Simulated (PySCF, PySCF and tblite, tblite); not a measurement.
# Butane, 2-methyl- (C₅H₁₂): conformers and averaged spectra, part 3 of 3

PySCF and tblite. Atoms count from 0. Earlier steps stand in the parts before.

### 11 Averages: properties at wB97X-D/pcSseg-1 in chloroform

The job: settings as JSON, then the geometry in Å.

```
{"job": {"study": "conf", "smiles": "CCC(C)C", "search": {"seed": 8372, "n_embed": 90, "ff_keep": 14, "window": 3.0, "nmax": 8, "temps": [180, 230, 298.15, 330, 400], "t_ref": 298.15, "order": 0.002, "geom": true}, "level": {"nmr": {"xc": "wB97X-D", "basis": "pcSseg-1", "solvent": "chloroform"}, "sp": {"xc": "CAM-B3LYP", "basis": "def2-TZVP", "solvent": "chloroform"}, "j": {"xc": "B3LYP", "basis": {"default": "pcSseg-1", "H": "pcJ-1"}, "nuclei": ["H", "F", "P", "Si", "B"], "top": 4}}, "kind": "conf"}, "charge": 0, "multiplicity": 1}
C      2.079104     0.017765     0.028200
C      0.773897    -0.622536    -0.420422
C     -0.483502    -0.082512     0.266826
C     -0.703120     1.402670    -0.003670
C     -1.708212    -0.893017    -0.143846
H      2.124085     1.087968    -0.225407
H      2.944355    -0.466422    -0.449115
H      2.211069    -0.069248     1.119346
H      0.657076    -0.504019    -1.513891
H      0.825796    -1.710832    -0.242627
H     -0.343418    -0.210426     1.357224
H     -1.617526     1.764496     0.491283
H      0.132984     2.019411     0.357752
H     -0.814703     1.590124    -1.085152
H     -1.892628    -0.801656    -1.227383
H     -2.614399    -0.546689     0.376888
H     -1.577854    -1.963048     0.081649
```

The log of the run:

```text
conformer  sym    E(xTB)   E(DFT)   G(298.15 K)  weight  dipole/D
    1     C1      0.000    0.000    0.000   0.9063    0.116
    2     Cs      0.638    0.773    1.345   0.0937    0.176

mean shielding (ppm) by class
class atoms           180 K      230 K   298.15 K      330 K      400 K
  0 C  0             170.81    170.977    171.182    171.264    171.419
  1 C  1            151.281    151.339     151.41    151.439    151.492
  2 C  2            153.593     153.67    153.763    153.801    153.872
  3 C  3,4          161.307    161.367    161.441    161.471    161.527
  4 H  5,6,7         30.406      30.41     30.414     30.415     30.418
  5 H  8,9           30.346     30.339      30.33     30.326      30.32
  6 H  10            30.271     30.259     30.245      30.24     30.229
  7 H  11,12,13      30.469     30.469     30.469     30.469     30.468
```

Wall time 2 min (1 thread of Arm Neoverse V2, shared host). This counts the runs that the step sums up.

The search (ETKDG and KDG, MMFF94s, GFN2-xTB) embedded 90 structures, kept 2 distinct ones after the force field and 2 after xTB; 2 were carried on (window 3.0 kcal/mol at the search's own energies). Energies: CAM-B3LYP/def2-TZVP in chloroform with D3(BJ).

The conformers at 298 K:

| no. | group | mirror pair | ΔE xTB | ΔE DFT | ΔG | weight (%) | μ (D) | C0–C1–C2–C3 (°) | A, B, C (GHz) |
| --- | --- | --- | --- | --- | --- | --- | --- | --- | --- |
| 1 | C1 | yes | 0.00 | 0.00 | 0.00 | 90.6 | 0.12 | 62 | 7.32, 3.37, 2.57 |
| 2 | Cs | no | 0.64 | 0.77 | 1.34 | 9.4 | 0.18 | -63 | 6.07, 3.74, 3.03 |

Energies in kcal/mol. ΔG holds xTB vibrations and rotation, symmetry numbers and mirror pairs.

Weights (%) by temperature:

```csv
no.,180 K,230 K,298 K,330 K,400 K
1,96.1,93.6,90.6,89.4,87.1
2,3.9,6.4,9.4,10.6,12.9
```

How the weights hang on the way they are made:

```csv
scheme,1,2,mean μ (D)
DFT free energy,91,9,0.12
"DFT energy, symmetry counted",88,12,0.12
DFT energy alone,79,21,0.13
"xTB energy, symmetry counted",85,15,0.12
xTB free energy,89,11,0.12
lowest conformer only,100,0,0.12
equal weights,50,50,0.15
```

Shifts against references run at the same level ($^{13}$C TMS 185.3, $^{1}$H TMS 31.36 ppm of shielding), by class of atoms, at 298 K:

```
                   atoms                  environment  no. 1  no. 2  average
                      C1                      sp3 CH2   34.1   31.7     33.9
                      C2                       sp3 CH   31.8   28.7     31.5
                  C3, C4                methyl carbon   24.1   21.6     23.8
                      C0                methyl carbon   14.7    7.9     14.1
                     H10        hydrogen on an sp3 CH   1.07   1.54     1.12
                  H8, H9       hydrogen on an sp3 CH2   1.00   1.29     1.03
              H5, H6, H7  hydrogen on a methyl carbon   0.96   0.83     0.95
H11, H12, H13 and 3 more  hydrogen on a methyl carbon   0.89   0.90     0.89
```

Couplings (Hz, B3LYP/pcSseg-1+pcJ-1; one pair named for each class, the eight largest averages at most for each number of bonds), from conformers that hold 100 % of the weight:

```
   pair  bonds  no. 1  no. 2  average
  H8–H9      2  -15.1  -15.3    -15.1
  H5–H6      2  -14.2  -14.4    -14.3
H11–H12      2  -13.9  -14.0    -13.9
  H5–H8      3    8.2    8.4      8.2
 H8–H10      3    7.7    4.1      7.3
H10–H11      3    7.2    7.7      7.3
```

Effective distances for nuclear Overhauser effects, ⟨r⁻⁶⟩^(−1/6) as a mean over all pairs of two classes, so longer than the nearest pair where a class holds remote atoms (Å): H10···H11 2.61; H5···H8 2.63; H8···H10 2.64; H5···H10 2.97; H8···H11 3.01; H5···H11 3.37.

### 12 Shieldings, conformer 1: LC-wPBE/pcSseg-1

The job: settings as JSON, then the geometry in Å.

```
{"job": {"xc": "LC-wPBE", "basis": "pcSseg-1", "scf": {"aux": "def2-universal-jkfit"}, "kind": "nmr", "pop": false}, "charge": 0, "multiplicity": 1}
C      2.079104     0.017765     0.028200
C      0.773897    -0.622536    -0.420422
C     -0.483502    -0.082512     0.266826
C     -0.703120     1.402670    -0.003670
C     -1.708212    -0.893017    -0.143846
H      2.124085     1.087968    -0.225407
H      2.944355    -0.466422    -0.449115
H      2.211069    -0.069248     1.119346
H      0.657076    -0.504019    -1.513891
H      0.825796    -1.710832    -0.242627
H     -0.343418    -0.210426     1.357224
H     -1.617526     1.764496     0.491283
H      0.132984     2.019411     0.357752
H     -0.814703     1.590124    -1.085152
H     -1.892628    -0.801656    -1.227383
H     -2.614399    -0.546689     0.376888
H     -1.577854    -1.963048     0.081649
```

The log of the run:

```text
final grid: 120504 points
cycle   1  E = -197.6099188783  dE =  4.571e-01  |g| = 2.138e-01  |ddm| = 3.225e+00
cycle   2  E = -197.6238392100  dE = -1.392e-02  |g| = 9.033e-02  |ddm| = 2.605e-01
cycle   3  E = -197.6257930411  dE = -1.954e-03  |g| = 3.204e-02  |ddm| = 8.483e-02
cycle   4  E = -197.6260754122  dE = -2.824e-04  |g| = 2.340e-03  |ddm| = 3.355e-02
cycle   5  E = -197.6260769477  dE = -1.535e-06  |g| = 1.294e-03  |ddm| = 4.344e-03
cycle   6  E = -197.6260773564  dE = -4.087e-07  |g| = 1.394e-04  |ddm| = 1.521e-03
cycle   7  E = -197.6260773626  dE = -6.195e-09  |g| = 3.473e-05  |ddm| = 3.608e-04
cycle   8  E = -197.6260773651  dE = -2.492e-09  |g| = 1.082e-05  |ddm| = 1.132e-04
cycle   9  E = -197.6260773651  dE = -4.025e-11  |g| = 3.435e-06  |ddm| = 2.215e-05
converged SCF energy = -197.6260773651

GIAO shielding tensors (ppm)
atom      isotropic    diamagn.    paramagn.     s11        s22        s33       span
  0 C      175.091     245.702     -70.610    163.460    173.235    188.578     25.117
  1 C      157.124     247.863     -90.739    145.382    149.754    176.236     30.854
  2 C      160.018     245.453     -85.436    151.353    159.984    168.716     17.363
  3 C      168.080     247.840     -79.760    154.272    161.990    187.977     33.705
  4 C      163.469     246.476     -83.006    144.644    156.364    189.401     44.757
  5 H       30.257      30.085       0.172     25.274     29.791     35.706     10.432
  6 H       30.281      28.173       2.108     25.501     27.403     37.940     12.439
  7 H       30.633      29.743       0.889     26.338     28.428     37.132     10.794
  8 H       30.591      32.114      -1.523     26.387     30.200     35.185      8.798
  9 H       30.121      32.037      -1.916     24.547     30.160     35.657     11.110
 10 H       30.297      32.873      -2.576     27.014     28.360     35.517      8.504
 11 H       30.430      30.312       0.117     26.027     27.993     37.269     11.242
 12 H       30.053      31.072      -1.020     24.761     29.353     36.044     11.283
 13 H       30.958      30.900       0.058     27.711     28.378     36.786      9.075
 14 H       30.630      30.198       0.431     27.232     28.554     36.103      8.871
 15 H       30.306      29.632       0.674     25.819     27.821     37.278     11.459
 16 H       30.331      29.972       0.359     25.833     28.046     37.115     11.282
```

Run time: 17 s. Hardware: 1 thread of Arm Neoverse V2, shared host; peak memory 0.75 GiB.

This run: HOMO -11.57 eV, LUMO 3.68 eV; dipole 0.07 D.

### 13 Shieldings, conformer 2: LC-wPBE/pcSseg-1

The job: settings as JSON, then the geometry in Å.

```
{"job": {"xc": "LC-wPBE", "basis": "pcSseg-1", "scf": {"aux": "def2-universal-jkfit"}, "kind": "nmr", "pop": false}, "charge": 0, "multiplicity": 1}
C      1.841190     0.104368     0.047234
C      0.622605     1.016795     0.035300
C     -0.740127     0.311548    -0.012800
C     -0.932555    -0.496346    -1.292307
C     -0.995371    -0.546376     1.222394
H      1.846260    -0.564184     0.922312
H      2.770707     0.692878     0.082332
H      1.890516    -0.528228    -0.852831
H      0.647674     1.664271     0.929464
H      0.691267     1.699538    -0.829887
H     -1.499705     1.114620    -0.015774
H     -0.246249    -1.357264    -1.334239
H     -1.956888    -0.894533    -1.359115
H     -0.752684     0.118095    -2.188429
H     -0.862032     0.032031     2.150089
H     -0.310541    -1.408490     1.264808
H     -2.021064    -0.946691     1.221538
```

The log of the run:

```text
final grid: 120504 points
cycle   1  E = -197.6086865855  dE =  4.552e-01  |g| = 2.154e-01  |ddm| = 3.222e+00
cycle   2  E = -197.6225694771  dE = -1.388e-02  |g| = 9.470e-02  |ddm| = 2.593e-01
cycle   3  E = -197.6246780864  dE = -2.109e-03  |g| = 3.328e-02  |ddm| = 8.806e-02
cycle   4  E = -197.6249800939  dE = -3.020e-04  |g| = 2.439e-03  |ddm| = 3.424e-02
cycle   5  E = -197.6249818091  dE = -1.715e-06  |g| = 1.183e-03  |ddm| = 4.556e-03
cycle   6  E = -197.6249821581  dE = -3.490e-07  |g| = 2.053e-04  |ddm| = 1.578e-03
cycle   7  E = -197.6249821716  dE = -1.350e-08  |g| = 3.992e-05  |ddm| = 3.901e-04
cycle   8  E = -197.6249821723  dE = -7.456e-10  |g| = 1.201e-05  |ddm| = 1.368e-04
converged SCF energy = -197.6249821723

GIAO shielding tensors (ppm)
atom      isotropic    diamagn.    paramagn.     s11        s22        s33       span
  0 C      181.479     246.964     -65.485    176.643    179.181    188.614     11.971
  1 C      159.479     246.578     -87.099    147.046    155.811    175.580     28.534
  2 C      163.039     244.671     -81.632    158.030    162.721    168.366     10.336
  3 C      168.117     247.437     -79.320    150.110    164.275    189.967     39.857
  4 C      168.118     247.437     -79.319    150.109    164.273    189.972     39.863
  5 H       30.523      30.401       0.122     25.361     29.935     36.273     10.913
  6 H       30.523      28.503       2.020     25.788     27.497     38.284     12.496
  7 H       30.524      30.401       0.123     25.362     29.934     36.275     10.913
  8 H       30.086      31.368      -1.282     25.324     28.652     36.282     10.959
  9 H       30.086      31.367      -1.281     25.323     28.652     36.282     10.959
 10 H       29.850      31.976      -2.126     26.389     27.031     36.130      9.741
 11 H       30.407      30.941      -0.535     26.455     29.624     35.141      8.687
 12 H       30.388      29.867       0.521     25.928     28.026     37.211     11.283
 13 H       30.540      30.300       0.240     26.072     27.905     37.644     11.572
 14 H       30.540      30.300       0.240     26.072     27.902     37.645     11.574
 15 H       30.405      30.941      -0.536     26.451     29.625     35.139      8.689
 16 H       30.388      29.868       0.521     25.927     28.028     37.210     11.283
```

Run time: 17 s. Hardware: 1 thread of Arm Neoverse V2, shared host; peak memory 0.78 GiB.

This run: HOMO -11.57 eV, LUMO 3.56 eV; dipole 0.09 D.

### 14 The ensemble: properties at LC-wPBE/pcSseg-1

The job: settings as JSON, then the geometry in Å.

```
{"job": {"study": "conf", "smiles": "CCC(C)C", "search": {"seed": 8372, "n_embed": 90, "ff_keep": 14, "window": 3.0, "nmax": 8, "temps": [180, 230, 298.15, 330, 400], "t_ref": 298.15, "order": 0.002, "geom": true}, "level": {"nmr": {"xc": "LC-wPBE", "basis": "pcSseg-1", "scf": {"aux": "def2-universal-jkfit"}}, "change": "LC-wPBE/pcSseg-1; aux def2-universal-jkfit", "top": 4}, "kind": "conf"}, "charge": 0, "multiplicity": 1}
C      2.079104     0.017765     0.028200
C      0.773897    -0.622536    -0.420422
C     -0.483502    -0.082512     0.266826
C     -0.703120     1.402670    -0.003670
C     -1.708212    -0.893017    -0.143846
H      2.124085     1.087968    -0.225407
H      2.944355    -0.466422    -0.449115
H      2.211069    -0.069248     1.119346
H      0.657076    -0.504019    -1.513891
H      0.825796    -1.710832    -0.242627
H     -0.343418    -0.210426     1.357224
H     -1.617526     1.764496     0.491283
H      0.132984     2.019411     0.357752
H     -0.814703     1.590124    -1.085152
H     -1.892628    -0.801656    -1.227383
H     -2.614399    -0.546689     0.376888
H     -1.577854    -1.963048     0.081649
```

The log of the run:

```text
conformer  sym    E(xTB)   E(DFT)   G(298.15 K)  weight  dipole/D
    1     C1      0.000    0.000    0.000   0.8610    0.072
    2     Cs      0.638    0.509    1.081   0.1390    0.089

mean shielding (ppm) by class
class atoms           180 K      230 K   298.15 K      330 K      400 K
  0 C  0             175.59    175.781    175.979    176.052    176.182
  1 C  1            157.308    157.378    157.451    157.478    157.526
  2 C  2            160.254    160.344    160.438    160.472    160.533
  3 C  3,4          165.958    166.027      166.1    166.127    166.175
  4 H  5,6,7         30.401     30.405     30.409      30.41     30.413
  5 H  8,9           30.335     30.327     30.319     30.316      30.31
  6 H  10            30.262     30.249     30.235      30.23     30.221
  7 H  11,12,13      30.451     30.451      30.45      30.45      30.45
```

Run time: 34 s. Hardware: 1 thread of Arm Neoverse V2, shared host. This counts the runs that the step sums up.

Against the first level, at 298 K (shifts, ppm; largest changes first):

```csv
atoms,wB97X-D/pcSseg-1 in chloroform,LC-wPBE/pcSseg-1,change
C2,31.5,28.1,-3.4
C1,33.9,31.1,-2.8
C0,14.1,12.6,-1.5
"C3, C4",23.8,22.5,-1.4
"H5, H6, H7",0.95,0.92,-0.03
H10,1.12,1.09,-0.02
"H8, H9",1.03,1.01,-0.02
"H11, H12, H13 and 3 more",0.89,0.88,-0.02
```

Weights: from CAM-B3LYP/def2-TZVP in chloroform energies 1: 91 %, 2: 9 %; from LC-wPBE/pcSseg-1 energies 1: 86 %, 2: 14 % (with a dispersion term where the level has one and the same thermal terms, so they don't follow from the SCF energies alone). Times: 2 min and 34 s.

### 15 Outcome

The summary covers parts 1 to 3.

```
                                                 quantity                                                value
                                               conformers  2; the first in weight is no. 1 (C1), 91 % at 298 K
                                  root-mean-square dipole                                               0.12 D
averaged $^{13}$C shifts (wB97X-D/pcSseg-1 in chloroform)                           33.9, 31.5, 23.8, 14.1 ppm
 averaged $^{1}$H shifts (wB97X-D/pcSseg-1 in chloroform)                           1.12, 1.03, 0.95, 0.89 ppm
```

What this shows: Conformer 1 leads with 91 % at 298 K, and its share goes from 96 % at 180 K to 87 % at 400 K. Among conformers over 5 %, C0 differs by 6.8 ppm, while the average moves by 0.6 ppm from 180 to 400 K. Among vicinal couplings, H8–H10 differs most between the conformers listed (7.7 for no. 1, 4.1 for no. 2; average 7.3 Hz). Between wB97X-D/pcSseg-1 in chloroform and LC-wPBE/pcSseg-1, C2 changes most, by 3.4 ppm; the energies behind both averages, dispersion terms included where typed, rank the same conformer first.
